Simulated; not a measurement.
Input file for the program: FCI/cc-pVDZ on B2, 2S+1 = 3, a point of a bond scan (R = 2.352 Å).

Input:
```yaml
crystal:
  periodic: [false, false, false]
  atoms:
    - {symbol: B, position_ang: [-0.00000000, -0.00000000, -0.78400271]}
    - {symbol: B, position_ang: [0.00000000, 0.00000000, 1.56800542]}
basis:
  gaussian:
    orbitals: cc-pVDZ
magnetization: {spin_polarized: false, initial_magnetization: 2}
correlation: {method: fci, electrons: outside_noble_gas}
```

Q: Predict the final total energy.

A: -49.2277 hartree.

Q: How many basis functions does it have, and what does it roughly cost on one machine?

A: 28 functions; very roughly 7 core-seconds.
